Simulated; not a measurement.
Input (B3LYP-D3(BJ)/def2-TZVP):

Input:
```yaml
crystal:
  periodic: [false, false, false]
  atoms:
    - {symbol: N, position_ang: [-1.12319503, 0.17225040, 0.04963958]}
    - {symbol: N, position_ang: [-0.07168734, -0.38274060, -0.13869766]}
    - {symbol: O, position_ang: [1.04552207, 0.18417893, 0.07792581]}
basis:
  gaussian:
    orbitals: def2-TZVP
hamiltonian:
  xc: b3lyp
  dispersion: d3bj
magnetization: {spin_polarized: true, initial_magnetization: 2}
phonons: {temperatures: {t_min: 298.15, t_max: 298.15, t_step: 100}}
```

Output:

```
WARN dft: RAYON_NUM_THREADS=1 ignored (pool sized by the plan → 1); use --threads N
Functional definition: B3LYP
integrals: 0.01 GiB planned
461 factors; their error is unknown
mean field: 0.24 GiB planned
mean field evaluation 1: about -5022.5803 eV, gradient 2.0e1 eV
mean field evaluation 2: about -5020.8534 eV, gradient 2.8e1 eV
mean field evaluation 4: about -5024.0299 eV, gradient 3.1e0 eV
mean field evaluation 8: about -5024.0812 eV, gradient 2.1e-1 eV
mean field evaluation 16: about -5024.0814 eV, gradient 1.4e-4 eV
mean field -5024.08135680 eV, -184.6315844178 hartree, gradient 3.5e-5 eV, S^2 2.006894; 1 other end points of the search recorded, 0 dependent functions left out
the calculation of the forces begins
reference -5024.08152094 eV, -184.6315904498 hartree; 12, 10 occupied and 81, 83 virtual orbitals, 461 factors
these checks for a lower state are left out or cut short: stability, starts, cluster_reference, orbital_swaps, neighbouring_geometries, increment
integrals: 0.01 GiB planned
461 factors; their error is unknown
mean field: 0.24 GiB planned
mean field evaluation 32: about -5024.0813 eV, gradient 2.6e-6 eV
mean field -5024.08129753 eV, -184.6315822397 hartree, gradient 2.6e-6 eV, S^2 2.006899; 0 other end points of the search recorded, 0 dependent functions left out
the calculation of the forces begins
reference -5024.08146168 eV, -184.6315882719 hartree; 12, 10 occupied and 81, 83 virtual orbitals, 461 factors
these checks for a lower state are left out or cut short: stability, starts, cluster_reference, orbital_swaps, neighbouring_geometries, increment
integrals: 0.01 GiB planned
461 factors; their error is unknown
mean field: 0.24 GiB planned
mean field -5024.08129643 eV, -184.6315821993 hartree, gradient 2.6e-6 eV, S^2 2.006888; 0 other end points of the search recorded, 0 dependent functions left out
the calculation of the forces begins
reference -5024.08146057 eV, -184.6315882311 hartree; 12, 10 occupied and 81, 83 virtual orbitals, 461 factors
these checks for a lower state are left out or cut short: stability, starts, cluster_reference, orbital_swaps, neighbouring_geometries, increment
integrals: 0.01 GiB planned
461 factors; their error is unknown
mean field: 0.24 GiB planned
mean field -5024.08126642 eV, -184.6315810963 hartree, gradient 1.7e-6 eV, S^2 2.006886; 0 other end points of the search recorded, 0 dependent functions left out
the calculation of the forces begins
reference -5024.08143055 eV, -184.6315871280 hartree; 12, 10 occupied and 81, 83 virtual orbitals, 461 factors
these checks for a lower state are left out or cut short: stability, starts, cluster_reference, orbital_swaps, neighbouring_geometries, increment
integrals: 0.01 GiB planned
461 factors; their error is unknown
mean field: 0.24 GiB planned
mean field -5024.08127660 eV, -184.6315814704 hartree, gradient 1.8e-6 eV, S^2 2.006902; 0 other end points of the search recorded, 0 dependent functions left out
the calculation of the forces begins
reference -5024.08144074 eV, -184.6315875025 hartree; 12, 10 occupied and 81, 83 virtual orbitals, 461 factors
these checks for a lower state are left out or cut short: stability, starts, cluster_reference, orbital_swaps, neighbouring_geometries, increment
integrals: 0.01 GiB planned
461 factors; their error is unknown
mean field: 0.24 GiB planned
mean field evaluation 64: about -5024.0812 eV, gradient 2.6e-6 eV
mean field -5024.08122671 eV, -184.6315796372 hartree, gradient 2.6e-6 eV, S^2 2.006871; 0 other end points of the search recorded, 0 dependent functions left out
the calculation of the forces begins
reference -5024.08139080 eV, -184.6315856671 hartree; 12, 10 occupied and 81, 83 virtual orbitals, 461 factors
these checks for a lower state are left out or cut short: stability, starts, cluster_reference, orbital_swaps, neighbouring_geometries, increment
integrals: 0.01 GiB planned
461 factors; their error is unknown
mean field: 0.24 GiB planned
mean field -5024.08122926 eV, -184.6315797307 hartree, gradient 2.6e-6 eV, S^2 2.006917; 0 other end points of the search recorded, 0 dependent functions left out
the calculation of the forces begins
reference -5024.08139345 eV, -184.6315857646 hartree; 12, 10 occupied and 81, 83 virtual orbitals, 461 factors
these checks for a lower state are left out or cut short: stability, starts, cluster_reference, orbital_swaps, neighbouring_geometries, increment
integrals: 0.01 GiB planned
461 factors; their error is unknown
mean field: 0.24 GiB planned
mean field -5024.08128814 eV, -184.6315818944 hartree, gradient 1.9e-6 eV, S^2 2.006878; 0 other end points of the search recorded, 0 dependent functions left out
the calculation of the forces begins
reference -5024.08145222 eV, -184.6315879244 hartree; 12, 10 occupied and 81, 83 virtual orbitals, 461 factors
these checks for a lower state are left out or cut short: stability, starts, cluster_reference, orbital_swaps, neighbouring_geometries, increment
integrals: 0.01 GiB planned
461 factors; their error is unknown
mean field: 0.24 GiB planned
mean field -5024.08128834 eV, -184.6315819019 hartree, gradient 1.9e-6 eV, S^2 2.006910; 0 other end points of the search recorded, 0 dependent functions left out
the calculation of the forces begins
reference -5024.08145253 eV, -184.6315879358 hartree; 12, 10 occupied and 81, 83 virtual orbitals, 461 factors
these checks for a lower state are left out or cut short: stability, starts, cluster_reference, orbital_swaps, neighbouring_geometries, increment
integrals: 0.01 GiB planned
461 factors; their error is unknown
mean field: 0.24 GiB planned
mean field evaluation 96: about -5024.0813 eV, gradient 2.6e-6 eV
mean field -5024.08133161 eV, -184.6315834921 hartree, gradient 2.6e-6 eV, S^2 2.006911; 0 other end points of the search recorded, 0 dependent functions left out
the calculation of the forces begins
reference -5024.08149580 eV, -184.6315895258 hartree; 12, 10 occupied and 81, 83 virtual orbitals, 461 factors
these checks for a lower state are left out or cut short: stability, starts, cluster_reference, orbital_swaps, neighbouring_geometries, increment
integrals: 0.01 GiB planned
461 factors; their error is unknown
mean field: 0.24 GiB planned
mean field -5024.08133023 eV, -184.6315834412 hartree, gradient 2.5e-6 eV, S^2 2.006876; 0 other end points of the search recorded, 0 dependent functions left out
the calculation of the forces begins
reference -5024.08149432 eV, -184.6315894715 hartree; 12, 10 occupied and 81, 83 virtual orbitals, 461 factors
these checks for a lower state are left out or cut short: stability, starts, cluster_reference, orbital_swaps, neighbouring_geometries, increment
integrals: 0.01 GiB planned
461 factors; their error is unknown
mean field: 0.24 GiB planned
mean field -5024.08131668 eV, -184.6315829434 hartree, gradient 3.0e-6 eV, S^2 2.006918; 0 other end points of the search recorded, 0 dependent functions left out
the calculation of the forces begins
reference -5024.08148088 eV, -184.6315889776 hartree; 12, 10 occupied and 81, 83 virtual orbitals, 461 factors
these checks for a lower state are left out or cut short: stability, starts, cluster_reference, orbital_swaps, neighbouring_geometries, increment
integrals: 0.01 GiB planned
461 factors; their error is unknown
mean field: 0.24 GiB planned
mean field -5024.08130646 eV, -184.6315825678 hartree, gradient 2.9e-6 eV, S^2 2.006870; 0 other end points of the search recorded, 0 dependent functions left out
the calculation of the forces begins
reference -5024.08147054 eV, -184.6315885976 hartree; 12, 10 occupied and 81, 83 virtual orbitals, 461 factors
Total energy: -5024.13055178 eV, -184.6333922998 hartree
Atom 0 at    -1.123195     0.172250     0.049640 Å, force    -0.000794     0.000161     0.000049 eV/Å
Atom 1 at    -0.071687    -0.382741    -0.138698 Å, force    -0.000049    -0.000349    -0.000126 eV/Å
Atom 2 at     1.045522     0.184179     0.077926 Å, force     0.000843     0.000188     0.000077 eV/Å
Dipole moment:     0.082255    -0.075318    -0.026228 e Å
Vibrations: 653.44 926.77 1559.13 cm⁻¹, zero-point energy 0.194614 eV
```
